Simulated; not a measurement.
input.yaml

```yaml
crystal:
  periodic: [false, false, false]
  atoms:
    - { symbol: B, position_ang: [0.0, 0.0, 0.0] }
    - { symbol: H, position_ang: [0.0, 0.0, 1.54] }
    - { symbol: H, position_ang: [1.0305, 0.0, -0.595] }
    - { symbol: H, position_ang: [-1.0305, 0.0, -0.595] }
    - { symbol: S, position_ang: [0.0915, -2.0763, 0.6906] }
    - { symbol: H, position_ang: [-0.666, -2.8867, -0.1635] }
    - { symbol: H, position_ang: [0.0385, -0.8742, 1.6662] }
basis:
  gaussian: { orbitals: def2-SVP }
hamiltonian:
  xc: b3lyp
  dispersion: d4
relax:
  f_tol: 0.15
  max_steps: 25
  restrain:
    - { distance: [0, 4], at: 1.89, k: 30.0 }
    - { distance: [6, 1], at: 0.66, k: 30.0 }
    - { distance: [0, 1], at: 2.39, k: 30.0 }
    - { distance: [6, 4], at: 2.6, k: 30.0 }
```

Launched with:

```bash
$ dft run input.yaml --threads 1 --pin off --max-ram 2048MiB --backend cpu --events-out ev --progress --plain --runs-dir out
```

Hardware: 1 thread of Arm Neoverse V2 (shared host).

Problem. Roughly how long does this run take, and how much memory?

Solution. 14 s, with a peak of 0.11 GiB, for 10 ionic steps.
